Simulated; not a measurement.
Job for the program: R-SVWN5/def2-TZVPPD on CH2O (SMILES C=O). Files ending in .json are basis or fitting sets from the Basis Set Exchange.

Input:
```yaml
crystal:
  periodic: [false, false, false]
  atoms:
    - {symbol: C, position_ang: [-0.33707380, 0.01202596, 3.99942125]}
    - {symbol: O, position_ang: [0.28124162, 0.85624366, 3.40316569]}
    - {symbol: H, position_ang: [-0.40205382, 0.02138265, 5.10027760]}
    - {symbol: H, position_ang: [-0.86219234, -0.80265068, 3.47155992]}
basis:
  gaussian:
    orbitals: def2-TZVPPD.json
hamiltonian:
  xc: {name: SVWN5}
scf: {lower_state_search: off}
```

Q: Predict the final total energy.

A: -113.6415 hartree.
